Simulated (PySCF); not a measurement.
Level of theory: B3LYP-D3(BJ)/def2-TZVP (PySCF). Gas-phase values, no solvent. One relaxed conformer stands for a flexible species; it need not be the lowest. B3LYP has the VWN-RPA correlation part, as in Gaussian. 

Reference species (SMILES): `C(O)C=C` (C–C–C–O torsion -128°, C–C–O–H torsion -169°) (neutral, multiplicity 1).

```
Item     Value
----  --------
HOMO  -7.32 eV
```

Changed species: `C(=O)(C)C`.

Question: What does the change do to the HOMO?

Answer: the HOMO rises by 0.33 eV, to -6.99 eV.
